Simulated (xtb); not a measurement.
**C2HF2NO (SMILES Fc1[nH]oc1F): GFN2-xTB**

What is the solvation energy at fixed shape (ALPB, cs2) of C2HF2NO at GFN2-xTB? 

The results are computed with xtb 6.7.1.

4 further runs of the same task are left out: 1 that didn't finish, 3 set aside as unsound or not needed.

## Step 1: The system as given

C2HF2NO: 7 atoms, total charge 0, spin state singlet. As SMILES, `Fc1[nH]oc1F`. The coordinates come from a GFN2-xTB relaxation.

Bond lengths: F1–C2 1.319 Å, C2–N3 1.419 Å, N3–O4 1.427 Å, C2–C5 1.338 Å, O4–C5 1.391 Å, C5–F6 1.312 Å, N3–H7 1.018 Å. Angles: F1–C2–N3 128.1°, F1–C2–C5 141.0°, N3–C2–C5 90.7°, C2–N3–O4 87.9°, N3–O4–C5 88.3°, C2–C5–O4 92.8°, C2–C5–F6 142.5°, O4–C5–F6 124.6°, C2–N3–H7 120.3°, O4–N3–H7 111.8°.

## Step 2: Energy and forces at GFN2-xTB

mol.xyz reads:

```xyz
7

F      0.12045000    -1.80556000     0.87257000
C      0.08001000    -0.61243000     0.31056000
N      0.11215000    -0.29304000    -1.07212000
O      0.03164000     1.08344000    -0.70337000
C      0.09569000     0.68687000     0.62863000
F      0.21604000     1.50734000     1.64471000
H     -0.65598000    -0.56662000    -1.68098000
```

Run with:

```
$ xtb mol.xyz --gfn 2 --grad --json > run.log 2> xtb.err
```

What it wrote, cut to the lines that bear on the results:

```text
* xtb version 6.7.1
[...]
          :  # basis functions                  25          :
[...]
          :  # electrons                        34          :
[...]
          :  Hamiltonian                  GFN2-xTB          :
[...]
          :  net charge                          0          :
          :  unpaired electrons                  0          :
[...]
   *** convergence criteria satisfied after 10 iterations ***
[...]
         ::                     SUMMARY                     ::
         :::::::::::::::::::::::::::::::::::::::::::::::::::::
         :: total energy             -21.121372425860 Eh    ::
         :: gradient norm              0.000792624423 Eh/a0 ::
         :: HOMO-LUMO gap              5.034306495043 eV    ::
         ::.................................................::
         :: SCC energy               -21.237493351054 Eh    ::
         :: -> isotropic ES            0.029249986249 Eh    ::
         :: -> anisotropic ES          0.000560665718 Eh    ::
         :: -> anisotropic XC         -0.003226009547 Eh    ::
         :: -> dispersion             -0.003292317504 Eh    ::
         :: repulsion energy           0.116120925194 Eh    ::
         :: add. restraining           0.000000000000 Eh    ::
         :: total charge              -0.000000000000 e     ::
         :::::::::::::::::::::::::::::::::::::::::::::::::::::
[...]
        17        2.0000           -0.4272048             -11.6248 (HOMO)
        18                         -0.2421975              -6.5905 (LUMO)
[...]
     #   Z          covCN         q      C6AA      α(0)
     1   9 F        0.784    -0.173    10.962     3.911
     2   6 C        2.858     0.173    24.290     8.078
     3   7 N        3.100    -0.096    23.102     7.139
     4   8 O        1.944    -0.200    17.311     5.619
     5   6 C        3.040     0.252    22.758     7.825
     6   9 F        0.785    -0.159    10.819     3.885
     7   1 H        0.860     0.204     1.086     1.633
[...]
     #   Z sym  total        # sym  WBO       # sym  WBO       # sym  WBO
 ---------------------------------------------------------------------------
     1   9 F    1.153 --     2 C    0.993
     2   6 C    3.845 --     5 C    1.601     3 N    1.051     1 F    0.993
                             4 O    0.111
     3   7 N    3.133 --     2 C    1.051     4 O    0.985     7 H    0.924
                             5 C    0.105
     4   8 O    2.164 --     5 C    1.000     3 N    0.985     2 C    0.111
     5   6 C    3.823 --     2 C    1.601     6 F    1.007     4 O    1.000
                             3 N    0.105
     6   9 F    1.172 --     5 C    1.007
     7   1 H    0.958 --     3 N    0.924
 ---------------------------------------------------------------------------
[...]
molecular dipole:
                 x           y           z       tot (Debye)
 q only:       -0.318      -0.310      -0.567
   full:       -0.583      -0.329      -0.585       2.260
molecular quadrupole (traceless):
[...]
          | TOTAL ENERGY              -21.121372425860 Eh   |
          | GRADIENT NORM               0.000792624423 Eh/α |
          | HOMO-LUMO GAP               5.034306495043 eV   |
           -------------------------------------------------
[...]
```

Standard error:

```text
normal termination of xtb
```

Run time: 0.029 s. Hardware: 1 thread of Intel Xeon Platinum 8488C (Sapphire Rapids), shared host.

## Step 3: The charge distribution at GFN2-xTB (ALPB cs2)

geo.gen reads:

```
7 C
 F C N O H
   1  1      0.12045000     -1.80556000      0.87257000
   2  2      0.08001000     -0.61243000      0.31056000
   3  3      0.11215000     -0.29304000     -1.07212000
   4  4      0.03164000      1.08344000     -0.70337000
   5  2      0.09569000      0.68687000      0.62863000
   6  1      0.21604000      1.50734000      1.64471000
   7  5     -0.65598000     -0.56662000     -1.68098000
```

Run with:

```
$ xtb geo.gen --lmo --chrg 0 --alpb cs2 --gfn 2 --parallel 1 > geo.out 2> xtb.err
```

What it wrote:

```text
* xtb version 6.7.1
   ID    Z sym.   atoms
    1    9 F      1, 6
    2    6 C      2, 5
    3    7 N      3
    4    8 O      4
    5    1 H      7

           -------------------------------------------------
          |                Calculation Setup                |
           -------------------------------------------------

          program call               : xtb geo.gen --lmo --chrg 0 --alpb cs2 --gfn 2 --parallel 1
          coordinate file            : geo.gen
          omp threads                :                     1

           -------------------------------------------------
          |                 G F N 2 - x T B                 |
           -------------------------------------------------

      * Hamiltonian:
        H0-scaling (s, p, d)           1.850000    2.230000    2.230000
        zeta-weighting                 0.500000
      * Dispersion:
        s8                             2.700000
        a1                             0.520000
        a2                             5.000000
        s9                             5.000000
      * Repulsion:
        kExp                           1.500000    1.000000
        rExp                           1.000000
      * Coulomb:
        alpha                          2.000000
        third order                    shell-resolved
        anisotropic                    true
        a3                             3.000000
        a5                             4.000000
        cn-shift                       1.200000
        cn-exp                         4.000000
        max-rad                        5.000000

      * Solvation model:               ALPB
        Solvent                        cs2
        Parameter file                 internal GFN2-xTB/ALPB
        Dielectric constant                2.6400E+00
        Reference state                gsolv [1 M gas/solution]
        Free energy shift                  4.9805E-03 Eh       3.1253E+00 kcal/mol
        Temperature                        2.9815E+02 K
        Density                            1.2600E+00 kg/L
        Solvent mass                       7.6140E+01 g/mol
        Interaction kernel             P16
        Born radius scaling (c1)           1.3548E+00
        Born radii integrator          GBOBC
        Born offset                        0.0000E+00 a0       0.0000E+00 AA
        H-bond correction              false
        Ion screening                  false
        Surface tension                    1.0000E-05 Eh       1.5569E+01 dyn/cm
        Grid points                               230 per atom

          ...................................................
          :                      SETUP                      :
          :.................................................:
          :  # basis functions                  25          :
          :  # atomic orbitals                  25          :
          :  # shells                           13          :
          :  # electrons                        34          :
          :  max. iterations                   250          :
          :  Hamiltonian                  GFN2-xTB          :
          :  restarted?                      false          :
          :  GBSA solvation                   true          :
          :  PC potential                    false          :
          :  electronic temp.          300.0000000     K    :
          :  accuracy                    1.0000000          :
          :  -> integral cutoff          0.2500000E+02      :
          :  -> integral neglect         0.1000000E-07      :
          :  -> SCF convergence          0.1000000E-05 Eh   :
          :  -> wf. convergence          0.1000000E-03 e    :
          :  Broyden damping             0.4000000          :
          :  net charge                          0          :
          :  unpaired electrons                  0          :
          ...................................................

 iter      E             dE          RMSdq      gap      omega  full diag
   1    -21.2210464 -0.212210E+02  0.572E+00    4.93       0.0  T
   2    -21.2416107 -0.205643E-01  0.304E+00    5.04       1.0  T
   3    -21.2426397 -0.102902E-02  0.922E-01    5.04       1.0  T
   4    -21.2428141 -0.174389E-03  0.227E-01    5.05       1.0  T
   5    -21.2428588 -0.447661E-04  0.133E-01    5.04       1.0  T
   6    -21.2428812 -0.223839E-04  0.526E-02    5.04       1.0  T
   7    -21.2428859 -0.466975E-05  0.121E-02    5.04       3.1  T
   8    -21.2428861 -0.155534E-06  0.300E-03    5.04      12.6  T
   9    -21.2428861 -0.809555E-08  0.849E-04    5.04      44.5  T
  10    -21.2428861 -0.139867E-08  0.361E-04    5.04     104.7  T

   *** convergence criteria satisfied after 10 iterations ***

         #    Occupation            Energy/Eh            Energy/eV
      -------------------------------------------------------------
         1        2.0000           -0.8727550             -23.7489
       ...           ...                  ...                  ...
        11        2.0000           -0.5745904             -15.6354
        12        2.0000           -0.5666853             -15.4203
        13        2.0000           -0.5555345             -15.1169
        14        2.0000           -0.5331551             -14.5079
        15        2.0000           -0.5186276             -14.1126
        16        2.0000           -0.4647836             -12.6474
        17        2.0000           -0.4256706             -11.5831 (HOMO)
        18                         -0.2403519              -6.5403 (LUMO)
        19                         -0.1468167              -3.9951
        20                         -0.0450264              -1.2252
        21                         -0.0229153              -0.6236
        22                          0.0959162               2.6100
       ...                                ...                  ...
        25                          0.7372248              20.0609
      -------------------------------------------------------------
                  HL-Gap            0.1853188 Eh            5.0428 eV
             Fermi-level           -0.3330112 Eh           -9.0617 eV

 localization/xTB-IFF output generation
 averaging CT terms over            1  occ. levels
 averaging CT terms over            1  virt. levels
 dipole moment from electron density (au)
     X       Y       Z
  -0.5998  -0.3581  -0.6441  total (Debye):    2.415
cpu  time for init local
 initialization of trafo matrix to unity
iteration     50  convergence  0.29722463D-02
iteration    100  convergence  0.62407683D-04

 converged in    150 iterations, threshold :   0.98370119D-06
 lmo centers(Z=2) and atoms on file <lmocent.coord>
 LMO Fii/eV  ncent    charge center   contributions...
    1 sigma -19.39   1.84   0.30608   2.24580   2.35115    6  F :  0.65    5  C :  0.35
    2 sigma -19.30   1.99   0.12328   0.87176  -1.71887    4  O :  0.55    3  N :  0.44
    3 sigma -19.24   1.84   0.19174  -2.53519   1.22259    1  F :  0.65    2  C :  0.35
    4 sigma -18.89   1.89   0.09517   1.87130  -0.26681    4  O :  0.62    5  C :  0.39
    5 sigma -17.59   1.96   0.10393  -0.98153  -0.88592    3  N :  0.56    2  C :  0.45
    6 LP    -17.24   1.03   0.32671   4.40580   2.53326    6  F :  0.99
    7 LP    -17.17   1.02   0.13847  -4.56629   0.45362    1  F :  0.99
    8 LP    -17.15   1.05  -0.77509   2.40782   4.05779    6  F :  0.98
    9 LP    -17.06   1.06   1.81487   2.40375   3.64418    6  F :  0.97
   10 LP    -17.02   1.05  -1.01346  -3.35883   2.63149    1  F :  0.98
   11 LP    -16.92   1.05   1.60857  -3.33741   2.41248    1  F :  0.97
   12 LP    -16.71   1.06  -1.44887   2.53181  -1.54774    4  O :  0.97
   13 LP    -16.61   1.06   1.46339   2.77734  -1.67185    4  O :  0.97
   14 sigma -16.57   1.95  -0.61857  -0.86144  -2.67744    3  N :  0.60    7  H :  0.39
   15 pi    -15.52   1.99  -0.39168   0.05508   1.05503    5  C :  0.51    2  C :  0.49
   16 pi    -15.50   2.00   0.71419   0.01778   0.98129    2  C :  0.50    5  C :  0.49
   17 LP    -13.74   1.11   1.77456  -0.84909  -2.18228    3  N :  0.95
 starting deloc pi regularization ...
 thr    2.2000000000000002      # pi deloc LMO           1
 files:
 coordprot.0/xtbscreen.xyz/xtblmoinfo/lmocent.coord
 with protonation site input, xtbdock and
 LMO center info written

 SCC (total)                   0 d,  0 h,  0 min,  0.006 sec
 SCC setup                      ...        0 min,  0.000 sec (  2.804%)
 Dispersion                     ...        0 min,  0.000 sec (  1.578%)
 classical contributions        ...        0 min,  0.000 sec (  0.107%)
 integral evaluation            ...        0 min,  0.001 sec (  8.999%)
 iterations                     ...        0 min,  0.002 sec ( 27.592%)
 molecular gradient             ...        0 min,  0.001 sec ( 16.815%)
 printout                       ...        0 min,  0.002 sec ( 41.983%)

         :::::::::::::::::::::::::::::::::::::::::::::::::::::
         ::                     SUMMARY                     ::
         :::::::::::::::::::::::::::::::::::::::::::::::::::::
         :: total energy             -21.126764572574 Eh    ::
         :: total w/o Gsasa/hb       -21.123620189931 Eh    ::
         :: gradient norm              0.004936160475 Eh/a0 ::
         :: HOMO-LUMO gap              5.042780590846 eV    ::
         ::.................................................::
         :: SCC energy               -21.242885497767 Eh    ::
         :: -> isotropic ES            0.031437333685 Eh    ::
         :: -> anisotropic ES          0.000230076766 Eh    ::
         :: -> anisotropic XC         -0.002724159024 Eh    ::
         :: -> dispersion             -0.003286522908 Eh    ::
         :: -> Gsolv                  -0.005572384149 Eh    ::
         ::    -> Gelec               -0.002428001506 Eh    ::
         ::    -> Gsasa               -0.008124850665 Eh    ::
         ::    -> Ghb                  0.000000000000 Eh    ::
         ::    -> Gshift               0.004980468022 Eh    ::
         :: repulsion energy           0.116120925194 Eh    ::
         :: add. restraining           0.000000000000 Eh    ::
         :: total charge               0.000000000000 e     ::
         :::::::::::::::::::::::::::::::::::::::::::::::::::::

           -------------------------------------------------
          |                Property Printout                |
           -------------------------------------------------

    * Orbital Energies and Occupations

         #    Occupation            Energy/Eh            Energy/eV
      -------------------------------------------------------------
         1        2.0000           -0.8727550             -23.7489
       ...           ...                  ...                  ...
         5        2.0000           -0.6969261             -18.9643
         6        2.0000           -0.6473460             -17.6152
         7        2.0000           -0.6397775             -17.4092
         8        2.0000           -0.6313732             -17.1805
         9        2.0000           -0.6173631             -16.7993
        10        2.0000           -0.5766292             -15.6909
        11        2.0000           -0.5745904             -15.6354
        12        2.0000           -0.5666853             -15.4203
        13        2.0000           -0.5555345             -15.1169
        14        2.0000           -0.5331551             -14.5079
        15        2.0000           -0.5186276             -14.1126
        16        2.0000           -0.4647836             -12.6474
        17        2.0000           -0.4256706             -11.5831 (HOMO)
        18                         -0.2403519              -6.5403 (LUMO)
        19                         -0.1468167              -3.9951
        20                         -0.0450264              -1.2252
        21                         -0.0229153              -0.6236
        22                          0.0959162               2.6100
        23                          0.1253909               3.4121
        24                          0.1757176               4.7815
        25                          0.7372248              20.0609
      -------------------------------------------------------------
                  HL-Gap            0.1853188 Eh            5.0428 eV
             Fermi-level           -0.3330112 Eh           -9.0617 eV

     #   Z          covCN         q      C6AA      α(0)
     1   9 F        0.784    -0.181    11.043     3.925
     2   6 C        2.858     0.178    24.183     8.060
     3   7 N        3.100    -0.093    23.045     7.130
     4   8 O        1.944    -0.209    17.445     5.641
     5   6 C        3.040     0.253    22.726     7.819
     6   9 F        0.785    -0.169    10.919     3.903
     7   1 H        0.860     0.220     1.008     1.573

 Mol. C6AA /au·bohr⁶  :        682.608716
 Mol. C8AA /au·bohr⁸  :      15263.031619
 Mol. α(0) /au        :         38.051133

Wiberg/Mayer (AO) data.
largest (>0.10) Wiberg bond orders for each atom

 ---------------------------------------------------------------------------
     #   Z sym  total        # sym  WBO       # sym  WBO       # sym  WBO
 ---------------------------------------------------------------------------
     1   9 F    1.145 --     2 C    0.988
     2   6 C    3.844 --     5 C    1.602     3 N    1.056     1 F    0.988
                             4 O    0.111
     3   7 N    3.131 --     2 C    1.056     4 O    0.984     7 H    0.917
                             5 C    0.107
     4   8 O    2.163 --     5 C    1.000     3 N    0.984     2 C    0.111
     5   6 C    3.819 --     2 C    1.602     4 O    1.000     6 F    1.000
                             3 N    0.107
     6   9 F    1.162 --     5 C    1.000
     7   1 H    0.951 --     3 N    0.917
 ---------------------------------------------------------------------------

Topologies differ in total number of bonds
Writing topology from bond orders to xtbtopo.mol

molecular dipole:
                 x           y           z       tot (Debye)
 q only:       -0.343      -0.352      -0.653
   full:       -0.600      -0.358      -0.644       2.415
molecular quadrupole (traceless):
                xx          xy          yy          xz          yz          zz
 q only:        2.157       0.376      -3.505       1.068       1.512       1.348
  q+dip:        4.322       0.854      -4.672       2.181       1.900       0.350
   full:        3.853       0.774      -4.544       2.175       1.701       0.690

           -------------------------------------------------
          | TOTAL ENERGY              -21.126764572574 Eh   |
          | GRADIENT NORM               0.004936160475 Eh/α |
          | HOMO-LUMO GAP               5.042780590846 eV   |
           -------------------------------------------------

------------------------------------------------------------------------
------------------------------------------------------------------------
 total:
 * wall-time:     0 d,  0 h,  0 min,  0.013 sec
 *  cpu-time:     0 d,  0 h,  0 min,  0.013 sec
 * ratio c/w:     1.000 speedup
 SCF:
 * wall-time:     0 d,  0 h,  0 min,  0.006 sec
 *  cpu-time:     0 d,  0 h,  0 min,  0.006 sec
 * ratio c/w:     1.000 speedup
```

Standard error:

```text
normal termination of xtb
```

It took 0.034 s on 1 thread of Intel Xeon Platinum 8488C (Sapphire Rapids), shared host.

Atomic charges (e):

```
atom  Mulliken
  F1    -0.181
  C2    +0.178
  N3    -0.093
  O4    -0.209
  C5    +0.253
  F6    -0.169
  H7    +0.220
```

## Step 4: What came out

Level: GFN2-xTB.

| quantity | value |
| --- | --- |
| gas phase: total energy | -21.12137 Eh |
| gas phase: dipole moment | 2.26 D |
| gas phase: HOMO energy | -11.62 eV |
| gas phase: LUMO energy | -6.59 eV |
| gas phase: HOMO–LUMO gap | 5.03 eV |
| gas phase: dispersion energy | -8.64 kJ/mol |
| gas phase: largest force on an atom | 0.024 eV/Å |
| gas phase: mean polarisability (D4 model) | 38.1 bohr³ |
| ALPB, cs2: total energy | -21.12676 Eh |
| ALPB, cs2: dipole moment | 2.42 D |
| ALPB, cs2: HOMO energy | -11.58 eV |
| ALPB, cs2: LUMO energy | -6.54 eV |
| ALPB, cs2: HOMO–LUMO gap | 5.04 eV |
| ALPB, cs2: dispersion energy | -8.63 kJ/mol |
| ALPB, cs2: solvent term in the energy | -14.6 kJ/mol |
| ALPB, cs2: mean polarisability (D4 model) | 38.1 bohr³ |
| energy change from gas to solvent at fixed shape | -0.147 eV |

The solvent model (ALPB, cs2) lowers the energy by 0.15 eV (−14.2 kJ/mol) at the same shape. Mulliken charges (gas phase) run from -0.20 on O4 to +0.25 on C5.
